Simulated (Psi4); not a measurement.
# CH3BCl (SMILES C[B]Cl): UTPSS/aug-cc-pVDZ

Aim: the vertical doublet–quartet gap of CH3BCl at UTPSS/aug-cc-pVDZ, from 2 runs. 

The results are computed with Psi4 1.11.

1 further run of the same task is left out (set aside as unsound or not needed).

**1. The molecule**

The species is CH3BCl (6 atoms), meant as a doublet with charge 0. SMILES: `C[B]Cl`. Geometry: relaxed at PBE0-D4/def2-TZVP.

Bond lengths: C1–B2 1.544 Å, B2–Cl3 1.727 Å, C1–H4 1.099 Å, C1–H5 1.095 Å, C1–H6 1.091 Å. Angles: C1–B2–Cl3 126.1°, B2–C1–H4 106.5°, B2–C1–H5 113.2°, B2–C1–H6 113.0°, H4–C1–H5 107.2°, H4–C1–H6 106.6°, H5–C1–H6 109.9°.

**2. Energy and gradient at UTPSS/aug-cc-pVDZ**

input.in reads:

```
memory 2.2 GB

molecule {
  0 2
  C     -0.289900     0.325200    -0.312400
  B      0.195300    -1.059500     0.167700
  Cl     1.467800    -1.355700     1.297800
  H     -1.073500     0.641700     0.390700
  H      0.494200     1.088800    -0.289700
  H     -0.752000     0.295400    -1.300400
  symmetry c1
  no_reorient
  no_com
}

set basis aug-cc-pVDZ
set reference uks
set puream true
set e_convergence 1e-09
set d_convergence 1e-08
set scf_type pk
set dft_radial_points 99
set dft_spherical_points 590
set maxiter 100

e_tot, wfn = gradient("tpss", return_wfn=True)
oeprop(wfn, "QUADRUPOLE", "MAYER_INDICES", "WIBERG_LOWDIN_INDICES", title="TPSS")
print_variables()
```

Started as:

```
psi4 -n 1 input.in input.out
```

input.out:

```text
[...]
  Running in c1 symmetry.
[...]
  Nuclear repulsion =   76.029351716677780
[...]
  Multiplicity = 2
[...]
  Nalpha       = 16
  Nbeta        = 15
[...]
    Number of basis functions: 100
[...]
   @UKS iter   1:  -524.52698731365376   -5.58894e-03   8.98890e-03 ADIIS/DIIS
[...]
   @UKS iter  12:  -524.97806489514801   -4.38831e-11   9.96601e-09 DIIS
[...]
   @S^2 Observed:                7.527484838E-01
[...]
    Orbital Energies [Eh]
    ---------------------
    Alpha Occupied:
       1A   -101.021908     2A     -9.999043     3A     -9.260823
       4A     -7.037704     5A     -7.032783     6A     -7.030860
       7A     -6.663300     8A     -0.796842     9A     -0.670270
      10A     -0.449624    11A     -0.390833    12A     -0.386189
      13A     -0.356839    14A     -0.322577    15A     -0.310845
      16A     -0.170232
    Alpha Virtual:
      17A     -0.084459    18A     -0.012246    19A      0.011534
      20A      0.014366    21A      0.015626    22A      0.036513
      23A      0.047707    24A      0.051232    25A      0.075562
[...]
  @UKS Final Energy:  -524.97806489514801
   => Energetics <=
    Nuclear Repulsion Energy =             76.0293517166777804
    One-Electron Energy =                -871.9236166513903754
    Two-Electron Energy =                 309.7931715403942121
    DFT Exchange-Correlation Energy =     -38.8769715008295833
    Empirical Dispersion Energy =           0.0000000000000000
    VV10 Nonlocal Energy =                  0.0000000000000000
    Total Energy =                       -524.9780648951480089
[...]
  -Total Gradient:
     Atom            X                  Y                   Z
    ------   -----------------  -----------------  -----------------
       1       -0.000635246509     0.000306546394     0.000429277742
       2        0.007965667296     0.003941833020     0.006814076486
       3       -0.010389644051     0.002688167141    -0.009243557653
       4        0.004637294778    -0.002021059080    -0.003859073554
       5       -0.004467378630    -0.004897653059     0.000021623655
       6        0.002883561332    -0.000021375225     0.005831215937
[...]
 Multipole Moments:
 ------------------------------------------------------------------------------------
     Multipole            Electronic (a.u.)      Nuclear  (a.u.)        Total (a.u.)
 ------------------------------------------------------------------------------------
 L = 1.  Multiply by 2.5417464519 to convert [e a0] to [Debye]
 Dipole X            :        -43.3726611           43.1961157           -0.1765455
 Dipole Y            :         46.5324128          -46.0475234            0.4848893
 Dipole Z            :        -37.6136733           37.4681668           -0.1455065
 Magnitude           :                                                    0.5361512
 L = 2.  Multiply by 1.3450342976 to convert [e a0^2] to [Debye ang]
 Quadrupole XX       :       -159.6261376          140.2804566          -19.3456810
 Quadrupole XY       :        127.8114094         -127.8491748           -0.0377654
[...]
```

Run time: 1.7 min. Hardware: 1 thread of AMD EPYC 7R43 (Zen 3), shared host; peak memory 1.3 GiB.

**3. The quartet**

job.py reads:

```python
import psi4

psi4.set_memory(2200000000)
psi4.set_num_threads(1)
psi4.set_output_file('run.log', False)

geom = psi4.geometry("""
0 4
C
B 1 1.543797
Cl 2 1.72746 1 126.06889
H 1 1.099341 2 106.46066 3 -89.20157
H 1 1.094721 4 107.2451 2 -121.46559
H 1 1.091132 5 109.94783 4 115.48294
units angstrom
symmetry c1
""")

psi4.set_options({
    'basis': 'aug-cc-pVDZ',
    'reference': 'uks',
    'puream': True,
    'e_convergence': 1e-09,
    'd_convergence': 1e-08,
    'scf_type': 'pk',
    'dft_radial_points': 99,
    'dft_spherical_points': 590,
    'maxiter': 100,
})

e_tot, wfn = psi4.gradient('tpss', molecule=geom, return_wfn=True)
print('gradient / Eh bohr^-1')
print(e_tot.np.round(6))
print(f'energy = {wfn.energy():.10f} Eh')
```

Started as:

```
python job.py
```

run.log (excerpt; [...] marks lines left out):

```text
[...]
  Running in c1 symmetry.
[...]
  Nuclear repulsion =   76.029339868728272
[...]
  Multiplicity = 4
[...]
  Nalpha       = 17
  Nbeta        = 14
[...]
    Number of basis functions: 100
[...]
   @UKS iter   1:  -524.13391899957264    3.87479e-01   1.00925e-02 DIIS/ADIIS
[...]
   @UKS iter  16:  -524.76373156507020   -3.75167e-12   5.16104e-09 DIIS
[...]
   @S^2 Observed:                3.754428719E+00
[...]
  @UKS Final Energy:  -524.76373156507020
   => Energetics <=
    Nuclear Repulsion Energy =             76.0293398687282718
    One-Electron Energy =                -870.9501352833456167
    Two-Electron Energy =                 309.0161387928187651
    DFT Exchange-Correlation Energy =     -38.8590749432715512
    Empirical Dispersion Energy =           0.0000000000000000
    VV10 Nonlocal Energy =                  0.0000000000000000
    Total Energy =                       -524.7637315650702021
[...]
 Multipole Moments:
 ------------------------------------------------------------------------------------
     Multipole            Electronic (a.u.)      Nuclear  (a.u.)        Total (a.u.)
 ------------------------------------------------------------------------------------
 L = 1.  Multiply by 2.5417464519 to convert [e a0] to [Debye]
 Dipole X            :         -0.0768111            0.1274951            0.0506840
 Dipole Y            :         -2.5069850            2.0373909           -0.4695941
 Dipole Z            :          6.0386313           -6.5415393           -0.5029080
 Magnitude           :                                                    0.6899304
[...]
  -Total Gradient:
     Atom            X                  Y                   Z
    ------   -----------------  -----------------  -----------------
       1       -0.013047370043     0.035033701300     0.050553139761
       2        0.003172287490    -0.080364395821    -0.034885359158
       3        0.000930160704     0.047813995204    -0.014109250236
       4       -0.012204821697     0.005475893953     0.001177364513
       5        0.004972984052     0.003570152830     0.009603978161
       6        0.016176495328    -0.011522509708    -0.012339664283
[...]
```

On the terminal:

```text
gradient / Eh bohr^-1
[[-0.013047  0.035034  0.050553]
 [ 0.003172 -0.080364 -0.034885]
 [ 0.00093   0.047814 -0.014109]
 [-0.012205  0.005476  0.001177]
 [ 0.004973  0.00357   0.009604]
 [ 0.016176 -0.011523 -0.01234 ]]
energy = -524.7637315651 Eh
```

Run time: 2.1 min. Hardware: 1 thread of AMD EPYC 7R43 (Zen 3), shared host; peak memory 1.3 GiB.

**4. Outcome**

At UTPSS/aug-cc-pVDZ:

| quantity | value |
| --- | --- |
| doublet: total energy | -524.97806 Eh |
| doublet: dipole moment | 1.36 D |
| doublet: HOMO energy (highest over α and β) | -4.63 eV |
| doublet: LUMO energy (lowest over α and β) | -2.30 eV |
| doublet: ⟨S²⟩ | 0.753 |
| doublet: largest force on an atom | 0.728 eV/Å |
| quartet: total energy | -524.76373 Eh |
| quartet: dipole moment | 1.75 D |
| quartet: HOMO energy (highest over α and β) | -2.64 eV |
| quartet: ⟨S²⟩ | 3.754 |
| quartet: largest force on an atom | 4.508 eV/Å |
| vertical energy of the quartet above the doublet | 5.832 eV |

**Reading.** At this shape the quartet lies 5.83 eV (563 kJ/mol) above the doublet. The largest force (doublet) is 0.73 eV/Å: the shape isn't a stationary point for this species at this level.
